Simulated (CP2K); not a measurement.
# UPBE0/TZV2P-MOLOPT-PBE0-GTH (core potential) run of BF2 (SMILES F[B]F)

Aim: the vertical ionisation energy of BF2 at UPBE0/TZV2P-MOLOPT-PBE0-GTH (core potential), from 2 runs. 

The calculation is run with CP2K 2026.2.

2 further runs of the same task are left out: 2 set aside as unsound or not needed.

### 1 Starting point

BF2 has 3 atoms, charge 0, and is taken as a doublet. As SMILES, `F[B]F`. Geometry: relaxed at PBE0-D4/def2-TZVP.

Bond lengths: F1–B2 1.306 Å, B2–F3 1.306 Å. Angles: F1–B2–F3 121.1°.

### 2 A single-point energy at UPBE0/TZV2P-MOLOPT-PBE0-GTH (core potential)

job.inp

```
&GLOBAL
    PROJECT job
    RUN_TYPE ENERGY
    PRINT_LEVEL MEDIUM
&END GLOBAL
&FORCE_EVAL
    METHOD QUICKSTEP
    &DFT
        BASIS_SET_FILE_NAME BASIS_MOLOPT_UZH
        BASIS_SET_FILE_NAME BASIS_ADMM_UZH
        POTENTIAL_FILE_NAME POTENTIAL_UZH
        MULTIPLICITY 2
        UKS T
        # Quickstep
        &QS
            METHOD GPW
            EPS_DEFAULT 1.0E-10
        &END QS
        &MGRID
            CUTOFF 400
            REL_CUTOFF 50
            NGRIDS 4
        &END MGRID
        # isolated system
        &POISSON
            PERIODIC NONE
            POISSON_SOLVER MULTIPOLE
        &END POISSON
        &SCF
            SCF_GUESS ATOMIC
            EPS_SCF 1.0E-06
            MAX_SCF 30
            &OT
                MINIMIZER DIIS
                PRECONDITIONER FULL_SINGLE_INVERSE
            &END OT
            &OUTER_SCF
                EPS_SCF 1.0E-06
                MAX_SCF 5
            &END OUTER_SCF
        &END SCF
        &XC
            &XC_FUNCTIONAL
                &PBE
                    SCALE_X 0.75
                    SCALE_C 1.0
                &END PBE
            &END XC_FUNCTIONAL
            # exact exchange
            &HF
                FRACTION 0.25
                &SCREENING
                    EPS_SCHWARZ 1.0E-09
                &END SCREENING
                &MEMORY
                    MAX_MEMORY 1050
                &END MEMORY
            &END HF
        &END XC
        &AUXILIARY_DENSITY_MATRIX_METHOD
            ADMM_TYPE ADMMS
            EXCH_CORRECTION_FUNC PBEX
        &END AUXILIARY_DENSITY_MATRIX_METHOD
        # extra output
        &PRINT
            &MOMENTS
                PERIODIC F
                REFERENCE COM
                MAX_MOMENT 1
            &END MOMENTS
            &MO_CUBES
                NLUMO 1
                NHOMO -1
                WRITE_CUBE F
            &END MO_CUBES
            &HIRSHFELD OFF
            &END HIRSHFELD
        &END PRINT
    &END DFT
    # structure
    &SUBSYS
        &CELL
            ABC 8.3 8.8 7.5
            PERIODIC NONE
        &END CELL
        &COORD
            UNIT bohr
            F      0.9696185    -1.9734410     0.3023562
            B      0.5272336     0.4544791     0.3426073
            F     -1.5172611     1.3963186    -0.6700969
        &END COORD
        &TOPOLOGY
            &CENTER_COORDINATES
            &END CENTER_COORDINATES
        &END TOPOLOGY
        &KIND F
            BASIS_SET ORB TZV2P-MOLOPT-PBE0-GTH-q7
            BASIS_SET AUX_FIT admm-tzp-q7
            POTENTIAL GTH-PBE0-q7
        &END KIND
        &KIND B
            BASIS_SET ORB TZV2P-MOLOPT-PBE0-GTH-q3
            BASIS_SET AUX_FIT admm-tzp-q3
            POTENTIAL GTH-PBE0-q3
        &END KIND
    &END SUBSYS
&END FORCE_EVAL
```

Run with:

```bash
$ OMP_NUM_THREADS=1 cp2k.psmp job.inp > job.out
```

Output:

```text
CP2K| version string:                                       CP2K version 2026.2
[...]
 GLOBAL| Method name                                                        CP2K
[...]
 GLOBAL| Run type                                                         ENERGY
[...]
 DFT| Spin unrestricted (spin-polarized) Kohn-Sham calculation               UKS
 DFT| Multiplicity                                                             2
[...]
 DFT| Charge                                                                   0
[...]
 FUNCTIONAL| PBE:
 QS| Method:                                                                 GPW
[...]
 QS| Density cutoff [a.u.]:                                                200.0
[...]
 QS| Relative density cutoff [a.u.]:                                        25.0
[...]
                             - Atoms:                                          3
[...]
                             - Spherical basis functions:                     87
[...]
 Number of electrons:                                                          9
[...]
     1 OT DIIS     0.80E-01    5.1     0.11771576       -49.3506391714 -4.94E+01
[...]
     6 OT DIIS     0.80E-01    5.1     0.00000083       -51.2409951809 -9.91E-10
  *** SCF run converged in     6 steps ***
[...]
  Overlap energy of the core charge distribution:               0.00000086752757
  Self energy of the core charge distribution:               -137.51956856283206
  Core Hamiltonian energy:                                     38.38884196945858
  Hartree energy:                                              58.21101875604352
  Exchange-correlation energy:                                 -7.90942048817799
  Hartree-Fock Exchange energy:                                -2.41186772291487
  Total energy:                                               -51.24099518089525
[...]
                     Mulliken Population Analysis
 #  Atom  Element  Kind  Atomic population (alpha,beta) Net charge  Spin moment
       1     F        1         3.638858     3.615094    -0.253951     0.023764
       2     B        2         1.722390     0.769574     0.508036     0.952816
       3     F        1         3.638752     3.615332    -0.254084     0.023420
 # Total charge and spin        9.000000     8.000000    -0.000000     1.000000
[...]
  Dipole moment [Debye]
    X=  0.1960063E+00 Y=  0.1856764E+00 Z=  0.1277042E+00  Total=      0.2986680
[...]
 HOMO - LUMO gap [eV] :   10.655725
 ENERGY| Total FORCE_EVAL ( QS ) energy [hartree]            -51.240995180895254
[...]
```

Wall time 3.4 min (1 thread of Intel Xeon Platinum 8488C (Sapphire Rapids), shared host); peak memory 0.79 GiB.

### 3 The singlet cation at the same level

molecule.xyz

```xyz
3

F      0.513100    -1.044300     0.160000
B      0.279000     0.240500     0.181300
F     -0.802900     0.738900    -0.354600
```

qs.inp

```
&GLOBAL
  PROJECT_NAME qs
  RUN_TYPE ENERGY
  PRINT_LEVEL MEDIUM
&END GLOBAL

&FORCE_EVAL
  METHOD QS
  &DFT
    BASIS_SET_FILE_NAME BASIS_MOLOPT_UZH
    BASIS_SET_FILE_NAME BASIS_ADMM_UZH
    POTENTIAL_FILE_NAME POTENTIAL_UZH
    CHARGE 1
    &QS
      METHOD GPW
      EPS_DEFAULT 1.0E-10
    &END QS
    &MGRID
      CUTOFF 400
      REL_CUTOFF 50
      NGRIDS 4
    &END MGRID
    &POISSON
      PERIODIC NONE
      POISSON_SOLVER MULTIPOLE
    &END POISSON
    &SCF
      SCF_GUESS ATOMIC
      EPS_SCF 1.0E-06
      MAX_SCF 100
      ADDED_MOS 5
      &DIAGONALIZATION
        ALGORITHM STANDARD
      &END DIAGONALIZATION
      &MIXING
        METHOD DIRECT_P_MIXING
        ALPHA 0.4
      &END MIXING
    &END SCF
    &XC
      &XC_FUNCTIONAL
        &PBE
          SCALE_X 0.75
          SCALE_C 1.0
        &END PBE
      &END XC_FUNCTIONAL
      &HF
        FRACTION 0.25
        &SCREENING
          EPS_SCHWARZ 1.0E-09
        &END SCREENING
        &MEMORY
          MAX_MEMORY 1050
        &END MEMORY
      &END HF
    &END XC
    &AUXILIARY_DENSITY_MATRIX_METHOD
      ADMM_TYPE ADMMS
      EXCH_CORRECTION_FUNC PBEX
    &END AUXILIARY_DENSITY_MATRIX_METHOD
    &PRINT
      &MOMENTS
        PERIODIC F
        REFERENCE COM
        MAX_MOMENT 1
      &END MOMENTS
      &MO ON
        ENERGIES T
        OCCUPATION_NUMBERS T
        NDIGITS 6
        &EACH
          QS_SCF 0
        &END EACH
        ADD_LAST NUMERIC
      &END MO
      &HIRSHFELD OFF
      &END HIRSHFELD
    &END PRINT
  &END DFT
  &SUBSYS
    &CELL
      ABC 8.3 8.8 7.5
      PERIODIC NONE
    &END CELL
    &TOPOLOGY
      COORD_FILE_NAME molecule.xyz
      COORD_FILE_FORMAT XYZ
      &CENTER_COORDINATES
      &END CENTER_COORDINATES
    &END TOPOLOGY
    &KIND F
      BASIS_SET ORB TZV2P-MOLOPT-PBE0-GTH-q7
      BASIS_SET AUX_FIT admm-tzp-q7
      POTENTIAL GTH-PBE0-q7
    &END KIND
    &KIND B
      BASIS_SET ORB TZV2P-MOLOPT-PBE0-GTH-q3
      BASIS_SET AUX_FIT admm-tzp-q3
      POTENTIAL GTH-PBE0-q3
    &END KIND
  &END SUBSYS
&END FORCE_EVAL
```

Run with:

```bash
$ OMP_NUM_THREADS=1 cp2k.psmp -i qs.inp > qs.out 2>&1
```

Output:

```text
CP2K| version string:                                       CP2K version 2026.2
[...]
 GLOBAL| Method name                                                        CP2K
[...]
 GLOBAL| Run type                                                         ENERGY
[...]
 DFT| Spin restricted Kohn-Sham (RKS) calculation                            RKS
 DFT| Multiplicity                                                             1
[...]
 DFT| Charge                                                                   1
[...]
 FUNCTIONAL| PBE:
 QS| Method:                                                                 GPW
[...]
 QS| Density cutoff [a.u.]:                                                200.0
[...]
 QS| Relative density cutoff [a.u.]:                                        25.0
[...]
                             - Atoms:                                          3
[...]
                             - Spherical basis functions:                     87
[...]
 Number of electrons:                                                         16
[...]
     1 P_Mix/Diag. 0.40E+00    2.2     1.18963814       -48.2991909039 -4.83E+01
[...]
    15 DIIS/Diag.  0.10E-05    2.5     0.00000059       -50.8554872471 -7.39E-13
  *** SCF run converged in    15 steps ***
[...]
  Overlap energy of the core charge distribution:               0.00000086752728
  Self energy of the core charge distribution:               -137.51956856283206
  Core Hamiltonian energy:                                     37.68633298736434
  Hartree energy:                                              58.91143996222480
  Exchange-correlation energy:                                 -7.61951342367913
  Hartree-Fock Exchange energy:                                -2.31417907769231
  Total energy:                                               -50.85548724708707
[...]
                     Mulliken Population Analysis
 #  Atom  Element  Kind  Atomic population                           Net charge
       1     F        1          7.016414                             -0.016414
       2     B        2          1.965780                              1.034220
       3     F        1          7.017806                             -0.017806
 # Total charge                             16.000000                  1.000000
[...]
  Dipole moment [Debye]
    X=  0.2288251E+01 Y=  0.2122617E+01 Z=  0.1509146E+01  Total=      3.4668598
 ENERGY| Total FORCE_EVAL ( QS ) energy [hartree]            -50.855487247087069
[...]
```

Wall time 33 s (1 thread of Intel Xeon Platinum 8488C (Sapphire Rapids), shared host); peak memory 0.62 GiB.

### 4 Results

Level: UPBE0/TZV2P-MOLOPT-PBE0-GTH (core potential).

| quantity | value |
| --- | --- |
| doublet BF2: total energy | -51.24100 Eh |
| doublet BF2: dipole moment | 0.30 D |
| doublet BF2: HOMO energy (highest over α and β) | -7.32 eV |
| doublet BF2: LUMO energy (lowest over α and β) | -1.92 eV |
| doublet BF2: ⟨S²⟩ | 0.752 |
| singlet cation: total energy | -50.85549 Eh |
| singlet cation: HOMO energy | -21.17 eV |
| singlet cation: LUMO energy | -13.18 eV |
| singlet cation: HOMO–LUMO gap | 8.00 eV |
| vertical ionisation energy (to the singlet cation) | 10.490 eV |

In words: Removing an electron at fixed nuclei costs 10.49 eV (242 kcal/mol). 
